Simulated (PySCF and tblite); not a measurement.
C4H11N, numbered as in [CH3:1][C:2]([CH3:3])([CH3:4])[NH2:5].

Free energies: CAM-B3LYP-D3(BJ)/def2-TZVP (IEF-PCM, chloroform) on GFN2-xTB structures plus GFN2-xTB thermal terms, symmetry and mirror images included. Conformers within 3 kcal/mol (GFN2-xTB free energy) were kept, 10 at most. GIAO shieldings: PBE0/pcSseg-1 (IEF-PCM, chloroform). Shifts are against TMS (¹H), TMS (¹³C), NH3 (¹⁵N) at the same level. (PySCF 2.14, tblite 0.8.)

Torsions listed: C1–C2–N5–H5.

```json
{"conformer": "1", "shape": "-60°", "weight %": "100.0", "dipole D": "1.53"}
```

**Question.** How do the computed shifts compare with measured ones?

**Answer.** 
| nucleus | signal | leading conformer | average | measured | medium |
| --- | --- | --- | --- | --- | --- |
| ¹H | H1/H3/H4 | 1.13 | 1.13 | 1.15 | not stated per compound (mostly CDCl3 or CCl4) |
| ¹³C | C1/C3/C4 | 34.4 | 34.4 | 32.9 | not stated per compound (mostly CDCl3 or CCl4) |
| ¹³C | C2 | 49.7 | 49.7 | 47.2 | not stated per compound (mostly CDCl3 or CCl4) |

Measured values: Pretsch, Buehlmann, Badertscher, Structure Determination of Organic Compounds, 4th ed. (2009). Mean difference for ¹³C: 2.00 ppm, scatter 0.50 ppm. The computed shifts are unscaled and lack vibrational corrections.


¹⁵N shifts are against a computed isolated NH3 molecule, about 20 ppm from the liquid.

Timing: the calculation behind this (16 atoms in its input) needed 44 s of wall time on one thread of Arm Neoverse V1. The host was shared with other jobs.
